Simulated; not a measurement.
## Molecular dynamics of C2H2FNO

The input (input.yaml):

```yaml
crystal:
  periodic: [false, false, false]
  atoms:
    - { symbol: "N", position_ang: [-1.325869, -0.363911, 0.322004] }
    - { symbol: C, position_ang: [-0.136747, 0.037183, 0.37239] }
    - { symbol: F, position_ang: [0.467433, 0.505561, 1.468594] }
    - { symbol: C, position_ang: [0.745769, 0.023032, -0.848161] }
    - { symbol: O, position_ang: [1.88875, 0.391289, -0.839877] }
    - { symbol: H, position_ang: [-1.797404, -0.294984, 1.230602] }
    - { symbol: H, position_ang: [0.219269, -0.36617, -1.751252] }
basis:
  gaussian: { orbitals: def2-SVP }
hamiltonian:
  xc: b3lyp
  dispersion: d4
md:
  timestep: 3.0
  n_steps: 120
  ensemble: nvt_nose_hoover
  temperature: 500.0
  initial_velocities: maxwell_boltzmann
  seed: 857601
  nose_hoover: { tau: 300.0, chain_length: 3 }
scf:
  lower_state_search: "off"
```

Launched with:

```bash
$ dft run input.yaml --threads 1 --pin off --max-ram 2048MiB --backend cpu --events-out ev --progress --plain --runs-dir out
```

It starts from a relaxed structure.

Output, in part (step lines, the closing report, with atoms numbered from 0):

```
md step     0: t =     0.00 fs  T =   500.0 K  F+E_penalty+E_count = -8353.15592295 eV  E_kin = 0.323150 eV  conserved = -8352.83277295 eV  (15 SCF iters)
[... lines left out ...]
Total energy: -8344.35950118 eV, -306.6495556585 hartree
Atom 0 at    -0.930017    -0.388481    -0.105433 Å, force     0.188060     0.297868     0.919009 eV/Å
Atom 1 at    -0.172319     0.030021     0.677817 Å, force    -1.318628    -0.865025    -1.844862 eV/Å
Atom 2 at     0.887640     0.850958     2.493901 Å, force     0.734049     0.392679     0.684487 eV/Å
Atom 3 at     1.047507     0.517698     1.241138 Å, force     2.073160    -0.030999    -1.964513 eV/Å
Atom 4 at     2.049166     0.578753     0.554719 Å, force    -1.687547     0.205768     2.222250 eV/Å
Atom 5 at    -1.780825     0.168909     3.869726 Å, force     0.010846    -0.000340    -0.016609 eV/Å
Atom 6 at   -18.935591   -15.782928   -68.445224 Å, force     0.000061     0.000048     0.000238 eV/Å
Dipole moment:    -0.171196    -0.079623    -0.467691 e Å
```

The steps, from the saved trajectory:

```tsv
time (fs)	T (K)	potential energy less start (eV)	conserved less start (meV/atom)
0.0	500	0.000	0.00
12.0	221	0.213	4.58
24.0	377	0.139	8.49
36.0	1722	1.033	260.20
48.0	1151	6.581	1001.34
60.0	497	7.000	1001.75
72.0	437	7.101	1011.19
84.0	346	7.415	1048.16
96.0	1581	7.170	1127.84
108.0	75658	12.215	9661.24
120.0	46326	12.828	9684.28
132.0	33894	10.210	9667.68
144.0	22508	11.419	9662.41
156.0	18660	9.409	9640.30
168.0	11914	10.394	9649.34
180.0	9360	9.735	9642.77
192.0	7678	9.186	9633.70
204.0	4947	9.772	9644.03
216.0	3910	9.718	9646.75
228.0	3966	8.969	9638.68
240.0	2939	9.084	9639.08
252.0	2102	9.257	9635.94
264.0	2038	9.018	9641.06
276.0	1366	9.183	9634.85
288.0	1261	9.122	9641.80
300.0	1276	8.905	9635.84
312.0	1003	8.971	9638.00
324.0	1099	8.743	9632.95
336.0	682	8.934	9634.35
348.0	695	8.868	9635.84
360.0	675	8.797	9634.77
```

The run went to its last step. The conserved energy changed by up to 9700 meV per atom, so the integration failed: the time step of 3 fs is too long for the fastest motions that this run met, and the later frames carry no physical meaning.

Parted: N1–H6 1.03 → 4.10 Å, C2–F3 1.34 → 2.26 Å, C4–H7 1.12 → 74.30 Å. Joined: F3–C4 2.38 → 1.31 Å. It ends as C2FNO + H + H. Pairs count as bonded within 1.25 times the sum of covalent radii (0.12 Å more for H–H).

Last frame:

```xyz
7
Properties=species:S:1:pos:R:3
N -0.930 -0.389 -0.105
C -0.172 0.030 0.678
F 0.888 0.851 2.494
C 1.048 0.518 1.241
O 2.049 0.579 0.555
H -1.781 0.169 3.870
H -18.936 -15.783 -68.445
```

Run time: 3.5 min on 1 CPU thread of a shared host.
